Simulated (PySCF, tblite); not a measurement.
# C4H6N2: protonation, part 2 of 4

tblite 0.8.0 and PySCF 2.14.0. Atoms count from 0. Earlier steps stand in the parts before.

## 10. Harmonic vibrations (C₄H₇N₂+, Cc1cc[nH+][nH]1): PBE0-D3(BJ)/def2-SVP

What the job is given:

```
{"job": {"xc": "PBE0", "basis": "def2-SVP", "d3": "d3bj", "grid": 2, "kind": "hessian"}, "charge": 1, "multiplicity": 1}
C      1.923202     0.003901     0.193958
C      0.445180    -0.031362     0.106641
C     -0.422975     0.405128    -0.903483
C     -1.707842     0.122746    -0.466146
N     -1.616343    -0.451654     0.740304
N     -0.326339    -0.542027     1.080475
H      2.289700    -0.376994     1.156047
H      2.362505    -0.603074    -0.611931
H      2.283856     1.034851     0.065275
H     -0.140398     0.872291    -1.843643
H     -2.677074     0.293095    -0.932590
H     -2.355730    -0.784381     1.352926
H     -0.037785    -0.950454     1.965527
```

What it wrote:

```text
coarse grid: 10808 points
cycle   1  E = -265.3127801794  dE =  1.375e+00  |g| = 4.513e-01  |ddm| = 3.850e+00
cycle   2  E = -265.2334403954  dE =  7.934e-02  |g| = 7.449e-01  |ddm| = 1.212e+00
cycle   3  E = -265.3695796540  dE = -1.361e-01  |g| = 5.870e-02  |ddm| = 6.715e-01
cycle   4  E = -265.3700682984  dE = -4.886e-04  |g| = 3.792e-02  |ddm| = 8.602e-02
cycle   5  E = -265.3703811314  dE = -3.128e-04  |g| = 7.162e-03  |ddm| = 3.547e-02
cycle   6  E = -265.3703916407  dE = -1.051e-05  |g| = 3.410e-03  |ddm| = 9.957e-03
cycle   7  E = -265.3703944590  dE = -2.818e-06  |g| = 7.464e-04  |ddm| = 3.729e-03
final grid: 104424 points
cycle   8  E = -265.4001894964  dE = -2.512e-05  |g| = 6.509e-03  |ddm| = 2.374e-02
cycle   9  E = -265.4001878344  dE =  1.662e-06  |g| = 7.274e-03  |ddm| = 1.241e-02
cycle  10  E = -265.4001999146  dE = -1.208e-05  |g| = 1.379e-03  |ddm| = 6.840e-03
cycle  11  E = -265.4002003842  dE = -4.696e-07  |g| = 2.149e-04  |ddm| = 1.405e-03
cycle  12  E = -265.4002003934  dE = -9.183e-09  |g| = 6.363e-05  |ddm| = 1.931e-04
cycle  13  E = -265.4002003941  dE = -7.420e-10  |g| = 3.764e-05  |ddm| = 9.273e-05
cycle  14  E = -265.4002003944  dE = -3.387e-10  |g| = 6.775e-06  |ddm| = 3.574e-05
cycle  15  E = -265.4002003945  dE = -6.935e-12  |g| = 2.031e-06  |ddm| = 6.718e-06
converged SCF energy = -265.4002003945

mode    cm-1
  1      12.5
  2     267.3
  3     344.3
  4     470.2
  5     581.3
  6     636.0
  7     666.4
  8     673.0
  9     824.6
 10     942.0
 11     946.4
 12     990.2
 13    1020.0
 14    1040.0
 15    1084.7
 16    1143.8
 17    1247.3
 18    1313.3
 19    1336.2
 20    1394.7
 21    1436.7
 22    1457.8
 23    1497.8
 24    1552.6
 25    1591.4
 26    1652.1
 27    3077.8
 28    3172.7
 29    3194.5
 30    3293.1
 31    3308.0
 32    3636.9
 33    3650.0
ZPE 295.811  H(298)-E 313.444  G(298)-E 218.553 kJ/mol  S 318.27 J/(mol K)
```

It took 3.8 min on 1 thread of Arm Neoverse V1, shared host; peak memory 1.7 GiB.

Zero-point energy 295.81 kJ/mol (xTB gave 282.48).

## 11. Single point (C4H7N2+, Cc1cc[nH+][nH]1): wB97X-D3(BJ)/def2-TZVP

Geometry: PBE0-D3(BJ)/def2-SVP.

The job, as its differences from that of step 10:

```diff
@@ -1,2 +1,2 @@
-{"job": {"xc": "PBE0", "basis": "def2-SVP", "d3": "d3bj", "grid": 2, "kind": "hessian"}, "charge": 1, "multiplicity": 1}
+{"job": {"kind": "sp", "xc": "wB97X", "basis": "def2-TZVP", "d3": "d3bj", "grid": 2}, "charge": 1, "multiplicity": 1}
 C      1.923202     0.003901     0.193958
```

What it wrote:

```text
coarse grid: 10808 points
cycle   1  E = -266.0512406134  dE =  1.768e+00  |g| = 4.799e-01  |ddm| = 2.724e+00
cycle   2  E = -266.0713014416  dE = -2.006e-02  |g| = 4.731e-01  |ddm| = 7.877e-01
cycle   3  E = -266.1167073163  dE = -4.541e-02  |g| = 5.707e-02  |ddm| = 2.614e-01
cycle   4  E = -266.1174140614  dE = -7.067e-04  |g| = 2.737e-02  |ddm| = 9.221e-02
cycle   5  E = -266.1175758534  dE = -1.618e-04  |g| = 4.641e-03  |ddm| = 2.638e-02
cycle   6  E = -266.1175837764  dE = -7.923e-06  |g| = 1.871e-03  |ddm| = 9.719e-03
final grid: 104424 points
cycle   7  E = -266.0960158978  dE = -4.985e-05  |g| = 3.196e-03  |ddm| = 5.071e-02
cycle   8  E = -266.0960175920  dE = -1.694e-06  |g| = 2.526e-03  |ddm| = 4.871e-03
cycle   9  E = -266.0960187906  dE = -1.199e-06  |g| = 4.601e-04  |ddm| = 1.402e-03
cycle  10  E = -266.0960188764  dE = -8.583e-08  |g| = 3.396e-04  |ddm| = 6.686e-04
cycle  11  E = -266.0960189092  dE = -3.272e-08  |g| = 6.977e-05  |ddm| = 2.862e-04
cycle  12  E = -266.0960189127  dE = -3.528e-09  |g| = 3.210e-05  |ddm| = 1.427e-04
converged SCF energy = -266.0960189127
```

Run time: 12 s. Hardware: 1 thread of Arm Neoverse V1, shared host; peak memory 0.75 GiB.

## 12. Single point (C4H6N2): wB97X-D3(BJ)/def2-TZVP in diethylether

Geometry: PBE0-D3(BJ)/def2-SVP.

What the job is given:

```
{"job": {"kind": "sp", "xc": "wB97X", "basis": "def2-TZVP", "d3": "d3bj", "grid": 2, "solvent": "diethylether"}, "charge": 0, "multiplicity": 1}
C      1.899443     0.003530     0.185837
C      0.410752    -0.036201     0.121786
C     -0.438647     0.406873    -0.925528
C     -1.715806     0.136739    -0.478648
N     -1.571301    -0.422826     0.743838
N     -0.301619    -0.535912     1.125547
H      2.237711    -0.384898     1.155617
H      2.352560    -0.608239    -0.610179
H      2.280399     1.029952     0.068430
H     -0.153383     0.859081    -1.872525
H     -2.693375     0.298254    -0.928566
H     -2.303875    -0.742489     1.362614
```

What it wrote:

```text
final grid: 99048 points
cycle   1  E = -265.7384596959  dE = -6.379e-04  |g| = 2.133e-02  |ddm| = 1.658e-01
cycle   2  E = -265.7385023276  dE = -4.263e-05  |g| = 2.074e-02  |ddm| = 5.720e-02
cycle   3  E = -265.7385928848  dE = -9.056e-05  |g| = 2.848e-03  |ddm| = 1.344e-02
cycle   4  E = -265.7385965331  dE = -3.648e-06  |g| = 1.334e-03  |ddm| = 1.131e-02
cycle   5  E = -265.7385973938  dE = -8.607e-07  |g| = 3.985e-04  |ddm| = 5.685e-03
cycle   6  E = -265.7385974654  dE = -7.161e-08  |g| = 1.811e-04  |ddm| = 1.320e-03
cycle   7  E = -265.7385974828  dE = -1.742e-08  |g| = 6.877e-05  |ddm| = 5.238e-04
cycle   8  E = -265.7385974857  dE = -2.930e-09  |g| = 2.659e-05  |ddm| = 2.058e-04
converged SCF energy = -265.7385974857
```

It took 11 s on 1 thread of Arm Neoverse V1, shared host; peak memory 0.81 GiB.

## 13. Single point (C4H7N2+, Cc1cc[nH+][nH]1): wB97X-D3(BJ)/def2-TZVP in diethylether

Geometry: PBE0-D3(BJ)/def2-SVP.

What the job is given:

```
{"job": {"kind": "sp", "xc": "wB97X", "basis": "def2-TZVP", "d3": "d3bj", "grid": 2, "solvent": "diethylether"}, "charge": 1, "multiplicity": 1}
C      1.923202     0.003901     0.193958
C      0.445180    -0.031362     0.106641
C     -0.422975     0.405128    -0.903483
C     -1.707842     0.122746    -0.466146
N     -1.616343    -0.451654     0.740304
N     -0.326339    -0.542027     1.080475
H      2.289700    -0.376994     1.156047
H      2.362505    -0.603074    -0.611931
H      2.283856     1.034851     0.065275
H     -0.140398     0.872291    -1.843643
H     -2.677074     0.293095    -0.932590
H     -2.355730    -0.784381     1.352926
H     -0.037785    -0.950454     1.965527
```

What it wrote:

```text
final grid: 104424 points
cycle   1  E = -266.1703216103  dE = -7.914e-04  |g| = 2.215e-02  |ddm| = 1.996e-01
cycle   2  E = -266.1703599001  dE = -3.829e-05  |g| = 2.144e-02  |ddm| = 4.495e-02
cycle   3  E = -266.1704591207  dE = -9.922e-05  |g| = 2.819e-03  |ddm| = 1.335e-02
cycle   4  E = -266.1704624791  dE = -3.358e-06  |g| = 1.057e-03  |ddm| = 7.798e-03
cycle   5  E = -266.1704629323  dE = -4.532e-07  |g| = 3.827e-04  |ddm| = 1.974e-03
cycle   6  E = -266.1704629846  dE = -5.232e-08  |g| = 1.145e-04  |ddm| = 4.528e-04
cycle   7  E = -266.1704629926  dE = -8.048e-09  |g| = 5.645e-05  |ddm| = 2.804e-04
converged SCF energy = -266.1704629926
```

Wall time 11 s (1 thread of Arm Neoverse V1, shared host); peak memory 0.81 GiB.

## 14. Geometry optimisation with GFN2-xTB

This step treats C4H7N2+, `CC1=N[NH+]=CC1`.

What the job is given:

```
{"job": {"kind": "relax", "xc": "GFN2-xTB", "basis": "xTB"}, "charge": 1, "multiplicity": 1}
C      1.915700    -0.002600     0.180600
C      0.400000    -0.027500     0.098800
C     -0.421200     0.399300    -0.922300
C     -1.718300     0.151400    -0.499200
N     -1.574500    -0.426700     0.755200
N     -0.312600    -0.537600     1.116800
H      2.238100    -0.379100     1.144600
H      2.364000    -0.599200    -0.605200
H      2.289400     1.023100     0.067200
H     -0.162700     0.856400    -1.867200
H     -2.700300     0.294300    -0.935400
H     -2.312300    -0.749200     1.362500
H     -0.525500    -0.516900    -1.419100
```

What it wrote:

```text
step      E/eV     max force
  0    -475.09480    5.674
  1    -475.71163    2.540
  2    -475.87222    1.419
  3    -476.03997    1.232
  4    -476.12959    1.400
  5    -476.19051    1.092
  6    -476.25309    0.645
  7    -476.28812    0.787
  8    -476.32525    0.549
  9    -476.35414    0.482
 10    -476.37951    0.468
 11    -476.40258    0.479
 12    -476.42001    0.387
 13    -476.43312    0.358
 14    -476.44284    0.279
 15    -476.45057    0.227
 16    -476.45717    0.247
 17    -476.46343    0.217
 18    -476.46923    0.221
 19    -476.47363    0.180
 20    -476.47643    0.137
 21    -476.47850    0.158
 22    -476.48014    0.141
 23    -476.48140    0.104
 24    -476.48239    0.078
 25    -476.48339    0.075
 26    -476.48449    0.090
 27    -476.48559    0.089
 28    -476.48662    0.076
 29    -476.48753    0.073
 30    -476.48821    0.068
 31    -476.48863    0.054
 32    -476.48896    0.053
 33    -476.48928    0.053
 34    -476.48959    0.041
 35    -476.48984    0.034
 36    -476.49002    0.037
 37    -476.49016    0.033
 38    -476.49027    0.022
 39    -476.49033    0.019
 40    -476.49038    0.016
 41    -476.49042    0.017
 42    -476.49046    0.012
 43    -476.49047    0.008
```

Along the way: (not every step is listed)

```
step  energy from step 0 (eV)  largest force (eV/Å)
   0                   0.0000                5.6745
   1                  -0.6168                2.5405
   2                  -0.7774                1.4193
   3                  -0.9452                1.2322
   4                  -1.0348                1.3998
   5                  -1.0957                1.0920
   6                  -1.1583                0.6449
   7                  -1.1933                0.7869
   8                  -1.2304                0.5490
  11                  -1.3078                0.4788
  14                  -1.3480                0.2786
  17                  -1.3686                0.2170
  20                  -1.3816                0.1374
  23                  -1.3866                0.1043
  26                  -1.3897                0.0903
  29                  -1.3927                0.0727
  32                  -1.3942                0.0535
  35                  -1.3950                0.0343
  38                  -1.3955                0.0224
  39                  -1.3955                0.0185
  40                  -1.3956                0.0155
  41                  -1.3956                0.0166
  42                  -1.3957                0.0117
  43                  -1.3957                0.0077
```

Close pairs (by a distance rule), those that changed most:

```
  bond  before (Å)  after (Å)  change (Å)
 C1–C2       1.378      1.503      +0.125
 C3–N4       1.389      1.296      -0.093
 C2–C3       1.387      1.470      +0.084
 C0–C1       1.518      1.462      -0.057
 C1–N5       1.343      1.295      -0.049
C2–H12       1.047      1.096      +0.048
 N4–N5       1.317      1.350      +0.033
 C2–H9       1.081      1.095      +0.014
```

The final coordinates are the input of the step that follows.

## 15. Vibrational analysis with GFN2-xTB

What the job is given:

```
{"job": {"kind": "ir", "xc": "GFN2-xTB", "basis": "xTB"}, "charge": 1, "multiplicity": 1}
C      1.894158    -0.054939     0.186829
C      0.433843    -0.094071     0.141686
C     -0.430951     0.163463    -1.060179
C     -1.768125    -0.006148    -0.472550
N     -1.598911    -0.295109     0.779459
N     -0.307701    -0.355149     1.170361
H      2.248525    -0.433538     1.141407
H      2.326883    -0.631750    -0.629374
H      2.244066     0.972577     0.069658
H     -0.279601     1.155147    -1.500163
H     -2.727397     0.078845    -0.950915
H     -2.310571    -0.479321     1.484985
H     -0.244433    -0.534392    -1.884091
```

What it wrote:

```text
mode    cm-1     km/mol
  1      30.8      2.25
  2     232.0      0.15
  3     321.9      6.45
  4     378.4     51.82
  5     550.3      6.70
  6     658.8      4.12
  7     708.4     63.11
  8     805.6      1.54
  9     833.9     42.88
 10     858.7      3.00
 11     902.5      6.28
 12     949.4      1.25
 13     989.3     42.10
 14    1003.4     24.29
 15    1021.5     34.27
 16    1084.6      7.19
 17    1136.2     53.82
 18    1165.5     15.57
 19    1265.6     60.53
 20    1273.7    117.25
 21    1315.8     19.24
 22    1371.4    138.13
 23    1405.1     29.15
 24    1412.0     20.96
 25    1516.3     39.08
 26    1570.8    150.38
 27    2922.6     33.03
 28    2963.3     40.73
 29    2989.9      5.72
 30    3027.1      4.63
 31    3073.2      3.91
 32    3134.8     39.77
 33    3320.8    153.51
ZPE 276.300  H(298)-E 294.333  G(298)-E 199.592 kJ/mol  S 317.76 J/(mol K)
```

The strongest bands and the atoms that carry them (share of the mass-weighted mode):

```
cm⁻¹  km/mol                                atoms
 378    51.8           H12 25 %, H9 25 %, C1 25 %
 708    63.1                    H10 41 %, C2 17 %
1136    53.8          H11 43 %, H10 21 %, N5 11 %
1266    60.5  C3 20 %, C2 15 %, H9 13 %, H12 13 %
1274   117.2           H9 31 %, H12 31 %, C2 13 %
1371   138.1            H7 34 %, H8 34 %, C0 18 %
1571   150.4                     C1 58 %, N5 28 %
3321   153.5                             H11 93 %
```

## 16. Optimising the geometry at PBE0-D3(BJ)/def2-SVP

This step treats C4H7N2+, `CC1=N[NH+]=CC1`.

The job, as its differences from that of step 15:

```diff
@@ -1,2 +1,2 @@
-{"job": {"kind": "ir", "xc": "GFN2-xTB", "basis": "xTB"}, "charge": 1, "multiplicity": 1}
+{"job": {"xc": "PBE0", "basis": "def2-SVP", "d3": "d3bj", "grid": 1, "kind": "geom"}, "charge": 1, "multiplicity": 1}
 C      1.894158    -0.054939     0.186829
```

What it wrote:

```text
step   0  E = -265.35724740  max force = 0.020463
step   1  E = -265.35905311  max force = 0.003315
step   2  E = -265.35908539  max force = 0.000247
step   3  E = -265.35909470  max force = 0.000560
step   4  E = -265.35911063  max force = 0.000996
step   5  E = -265.35911563  max force = 0.000515
step   6  E = -265.35912164  max force = 0.000241
optimisation converged
```

Run time: 32 s. Hardware: 1 thread of Arm Neoverse V1, shared host; peak memory 0.52 GiB.

Step by step:

```
step  energy from step 0 (eV)  largest force component (eV/Å)
   0                   0.0000                          1.0523
   1                  -0.0491                          0.1705
   2                  -0.0500                          0.0127
   3                  -0.0503                          0.0288
   4                  -0.0507                          0.0512
   5                  -0.0508                          0.0265
   6                  -0.0510                          0.0124
```

Distances of close pairs at the start and the end, largest changes first:

```
  bond  before (Å)  after (Å)  change (Å)
 N4–N5       1.350      1.379      +0.028
C3–H10       1.075      1.093      +0.017
 C0–C1       1.462      1.474      +0.013
 C0–H7       1.089      1.102      +0.013
 C2–H9       1.095      1.108      +0.013
C2–H12       1.096      1.107      +0.012
 C0–H6       1.086      1.096      +0.010
 C0–H8       1.092      1.102      +0.010
```

The end geometry stands in the next job.

```
                         at the end point                value
  point group (found at 0.08 Å tolerance)                   Cs
rotational constants (GHz, main isotopes)  8.429, 3.405, 2.501
```

## 17. Harmonic vibrations (C4H7N2+, CC1=N[NH+]=CC1): PBE0-D3(BJ)/def2-SVP

What the job is given:

```
{"job": {"xc": "PBE0", "basis": "def2-SVP", "d3": "d3bj", "grid": 2, "kind": "hessian"}, "charge": 1, "multiplicity": 1}
C      1.898990    -0.077765     0.219696
C      0.425858    -0.089630     0.157380
C     -0.411973     0.151815    -1.063865
C     -1.766644     0.007538    -0.508567
N     -1.617444    -0.249099     0.747588
N     -0.315358    -0.317502     1.195173
H      2.236857    -0.267761     1.245357
H      2.315991    -0.846641    -0.450433
H      2.290334     0.893765    -0.121410
H     -0.255016     1.155161    -1.506860
H     -2.744076     0.088610    -0.990450
H     -2.360024    -0.405677     1.433847
H     -0.214877    -0.559542    -1.889181
```

What it wrote:

```text
coarse grid: 10808 points
cycle   1  E = -265.2884546207  dE =  1.228e+00  |g| = 3.941e-01  |ddm| = 3.847e+00
cycle   2  E = -265.2755100732  dE =  1.294e-02  |g| = 4.817e-01  |ddm| = 1.106e+00
cycle   3  E = -265.3274387552  dE = -5.193e-02  |g| = 6.939e-02  |ddm| = 4.998e-01
cycle   4  E = -265.3282028215  dE = -7.641e-04  |g| = 3.317e-02  |ddm| = 7.546e-02
cycle   5  E = -265.3284284072  dE = -2.256e-04  |g| = 9.879e-03  |ddm| = 3.160e-02
cycle   6  E = -265.3284461534  dE = -1.775e-05  |g| = 4.533e-03  |ddm| = 1.292e-02
cycle   7  E = -265.3284511108  dE = -4.957e-06  |g| = 5.785e-04  |ddm| = 5.342e-03
final grid: 104424 points
cycle   8  E = -265.3591134599  dE = -2.544e-05  |g| = 6.085e-03  |ddm| = 2.492e-02
cycle   9  E = -265.3591115758  dE =  1.884e-06  |g| = 6.875e-03  |ddm| = 1.280e-02
cycle  10  E = -265.3591227092  dE = -1.113e-05  |g| = 1.516e-03  |ddm| = 7.248e-03
cycle  11  E = -265.3591232580  dE = -5.488e-07  |g| = 2.498e-04  |ddm| = 1.437e-03
cycle  12  E = -265.3591232676  dE = -9.612e-09  |g| = 1.267e-04  |ddm| = 2.770e-04
cycle  13  E = -265.3591232712  dE = -3.603e-09  |g| = 3.172e-05  |ddm| = 1.266e-04
cycle  14  E = -265.3591232715  dE = -2.240e-10  |g| = 5.471e-06  |ddm| = 3.655e-05
cycle  15  E = -265.3591232715  dE = -5.343e-12  |g| = 1.963e-06  |ddm| = 6.256e-06
converged SCF energy = -265.3591232715

mode    cm-1
  1     105.8
  2     246.2
  3     348.8
  4     355.1
  5     576.6
  6     668.6
  7     722.4
  8     867.8
  9     890.6
 10     923.0
 11     963.6
 12     975.9
 13     998.4
 14    1040.3
 15    1064.3
 16    1130.8
 17    1216.9
 18    1237.3
 19    1307.1
 20    1361.9
 21    1421.4
 22    1435.7
 23    1437.2
 24    1456.0
 25    1643.4
 26    1679.6
 27    3056.3
 28    3068.0
 29    3099.9
 30    3152.5
 31    3210.7
 32    3263.2
 33    3570.8
ZPE 290.072  H(298)-E 307.301  G(298)-E 214.314 kJ/mol  S 311.88 J/(mol K)
```

It took 3.8 min on 1 thread of Arm Neoverse V1, shared host; peak memory 1.7 GiB.

Zero-point energy 290.07 kJ/mol (xTB gave 276.30).

## 18. Single point (C₄H₇N₂+, CC1=N[NH+]=CC1): wB97X-D3(BJ)/def2-TZVP

Geometry: PBE0-D3(BJ)/def2-SVP.

The job, as its differences from that of step 17:

```diff
@@ -1,2 +1,2 @@
-{"job": {"xc": "PBE0", "basis": "def2-SVP", "d3": "d3bj", "grid": 2, "kind": "hessian"}, "charge": 1, "multiplicity": 1}
+{"job": {"kind": "sp", "xc": "wB97X", "basis": "def2-TZVP", "d3": "d3bj", "grid": 2}, "charge": 1, "multiplicity": 1}
 C      1.898990    -0.077765     0.219696
```

What it wrote:

```text
coarse grid: 10808 points
cycle   1  E = -266.0167730110  dE =  1.597e+00  |g| = 4.881e-01  |ddm| = 2.722e+00
cycle   2  E = -266.0526402749  dE = -3.587e-02  |g| = 3.955e-01  |ddm| = 7.419e-01
cycle   3  E = -266.0823422078  dE = -2.970e-02  |g| = 6.893e-02  |ddm| = 2.279e-01
cycle   4  E = -266.0831902250  dE = -8.480e-04  |g| = 2.852e-02  |ddm| = 8.786e-02
cycle   5  E = -266.0833627967  dE = -1.726e-04  |g| = 6.392e-03  |ddm| = 4.174e-02
cycle   6  E = -266.0833744072  dE = -1.161e-05  |g| = 3.101e-03  |ddm| = 1.177e-02
cycle   7  E = -266.0833769124  dE = -2.505e-06  |g| = 9.482e-04  |ddm| = 4.120e-03
final grid: 104424 points
cycle   8  E = -266.0624762108  dE = -4.885e-05  |g| = 2.846e-03  |ddm| = 4.249e-02
cycle   9  E = -266.0624772631  dE = -1.052e-06  |g| = 2.305e-03  |ddm| = 4.589e-03
cycle  10  E = -266.0624782116  dE = -9.485e-07  |g| = 5.039e-04  |ddm| = 1.305e-03
cycle  11  E = -266.0624782765  dE = -6.491e-08  |g| = 2.810e-04  |ddm| = 5.734e-04
cycle  12  E = -266.0624782959  dE = -1.933e-08  |g| = 5.866e-05  |ddm| = 1.951e-04
cycle  13  E = -266.0624782973  dE = -1.475e-09  |g| = 3.280e-05  |ddm| = 7.542e-05
converged SCF energy = -266.0624782973
```

Run time: 13 s. Hardware: 1 thread of Arm Neoverse V1, shared host; peak memory 0.75 GiB.

## 19. Single point (C4H7N2+, CC1=N[NH+]=CC1): wB97X-D3(BJ)/def2-TZVP in diethylether

Geometry: PBE0-D3(BJ)/def2-SVP.

The job, as its differences from that of step 18:

```diff
@@ -1,2 +1,2 @@
-{"job": {"kind": "sp", "xc": "wB97X", "basis": "def2-TZVP", "d3": "d3bj", "grid": 2}, "charge": 1, "multiplicity": 1}
+{"job": {"kind": "sp", "xc": "wB97X", "basis": "def2-TZVP", "d3": "d3bj", "grid": 2, "solvent": "diethylether"}, "charge": 1, "multiplicity": 1}
 C      1.898990    -0.077765     0.219696
```

What it wrote:

```text
final grid: 104424 points
cycle   1  E = -266.1386373750  dE = -9.320e-04  |g| = 2.193e-02  |ddm| = 1.928e-01
cycle   2  E = -266.1386906711  dE = -5.330e-05  |g| = 2.156e-02  |ddm| = 6.228e-02
cycle   3  E = -266.1387856397  dE = -9.497e-05  |g| = 2.890e-03  |ddm| = 1.367e-02
cycle   4  E = -266.1387893533  dE = -3.714e-06  |g| = 1.681e-03  |ddm| = 1.325e-02
cycle   5  E = -266.1387902305  dE = -8.772e-07  |g| = 3.317e-04  |ddm| = 4.148e-03
cycle   6  E = -266.1387902921  dE = -6.158e-08  |g| = 1.196e-04  |ddm| = 1.094e-03
cycle   7  E = -266.1387903026  dE = -1.056e-08  |g| = 8.661e-05  |ddm| = 2.878e-04
cycle   8  E = -266.1387903061  dE = -3.412e-09  |g| = 1.443e-05  |ddm| = 1.526e-04
converged SCF energy = -266.1387903061
```

Run time: 12 s. Hardware: 1 thread of Arm Neoverse V1, shared host; peak memory 0.81 GiB.

(Continued in part 3 of 4.)
